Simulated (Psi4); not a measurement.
**SiH2ClF (SMILES [SiH2].FCl): SAPT0/jun-cc-pVDZ (density fitting, density fitting for correlation, fragments set)**

We compute the interaction energy of SiH2ClF. Input form: a Python script.

Program for the calculation: Psi4 1.11.

6 further runs of the same task are left out: 6 set aside as unsound or not needed. Runs told in other sessions of the task aren't counted.

## 1. The structure to begin with

The species is SiH2ClF (5 atoms), meant as a singlet with charge 0. As SMILES, `[SiH2].FCl`.

Bond lengths: F4–Cl5 1.682 Å, Si1–H2 1.525 Å, Si1–H3 1.525 Å. Angles: H2–Si1–H3 91.2°.

## 2. The interaction energy at SAPT0/jun-cc-pVDZ (density fitting, density fitting for correlation, fragments set)

job.py reads:

```python
import psi4

psi4.set_memory(1600000000)
psi4.set_num_threads(1)
psi4.core.set_output_file('clfh2si.out', False)

mol = psi4.geometry("""
0 1
Si    -0.491200     0.468600    -0.213600
H      0.840300     0.578600     0.522500
H     -0.349100    -1.047200    -0.308900
--
0 1
F     -1.584970     1.319460     3.395050
Cl    -0.547280     2.509300     2.814140
symmetry c1
no_reorient
no_com
""")

psi4.set_options({
    'basis': 'jun-cc-pVDZ',
    'scf_type': 'df',
    'freeze_core': 'true',
})

e = psi4.energy("sapt0")
print('E =', round(e, 9))
for k, v in sorted(psi4.core.scalar_variables().items()):
    print(f'{k:45s} {v:18.10f}')
```

Run with:

```bash
$ python job.py
```

clfh2si.out:

```text
[...]
  Running in c1 symmetry.
[...]
  Nuclear repulsion =  116.731942111834741
[...]
  Multiplicity = 1
[...]
  Nalpha       = 21
  Nbeta        = 21
[...]
    Number of basis functions: 72
[...]
   @DF-RHF iter   1:  -848.83420892091726   -9.23457e-01   3.39435e-03 DIIS/ADIIS
[...]
   @DF-RHF iter  10:  -558.84980428488484   -7.04858e-12   7.33030e-09 DIIS
[...]
    Orbital Energies [Eh]
    ---------------------
    Doubly Occupied:
       1A   -104.945994     2A    -26.371150     3A    -10.664642
       4A     -8.133155     5A     -8.127033     6A     -8.127029
       7A     -1.631724     8A     -1.115317     9A     -0.717887
      10A     -0.717869    11A     -0.685540    12A     -0.504977
      13A     -0.504942
[...]
  @DF-RHF Final Energy:  -558.84980428488484
   => Energetics <=
    Nuclear Repulsion Energy =             48.1283721559143558
    One-Electron Energy =                -869.4618333130381416
    Two-Electron Energy =                 262.4836568722390098
    Total Energy =                       -558.8498042848848399
[...]
 Multipole Moments:
 ------------------------------------------------------------------------------------
     Multipole            Electronic (a.u.)      Nuclear  (a.u.)        Total (a.u.)
 ------------------------------------------------------------------------------------
 L = 1.  Multiply by 2.5417464519 to convert [e a0] to [Debye]
 Dipole X            :         44.9182961          -44.5379913            0.3803048
 Dipole Y            :       -102.6162344          103.0528883            0.4366539
 Dipole Z            :       -148.3600881          148.1466481           -0.2134400
 Magnitude           :                                                    0.6171345
[...]
    Electrostatics                 -1.96650816 [mEh]      -1.23400250 [kcal/mol]      -5.16306647 [kJ/mol]
[...]
    Exchange                        4.24451984 [mEh]       2.66347641 [kcal/mol]      11.14398532 [kJ/mol]
[...]
    Induction                      -0.51739900 [mEh]      -0.32467277 [kcal/mol]      -1.35843089 [kJ/mol]
[...]
    Dispersion                     -1.53246028 [mEh]      -0.96163334 [kcal/mol]      -4.02347391 [kJ/mol]
[...]
  Total HF                          1.76061268 [mEh]       1.10480114 [kcal/mol]       4.62248796 [kJ/mol]
  Total SAPT0                       0.22815240 [mEh]       0.14316779 [kcal/mol]       0.59901405 [kJ/mol]
[...]
Warning! sapt0 does not have an associated derived wavefunction. The returned wavefunction is the dimer SCF wavefunction.
[...]
```

It took 4.8 s on 1 thread of Intel Xeon at 2.60GHz (Ice Lake), shared host; peak memory 0.27 GiB.

## 3. What came out

At SAPT0/jun-cc-pVDZ (density fitting, density fitting for correlation, fragments set):

```
          quantity        value
interaction energy  0.60 kJ/mol
```
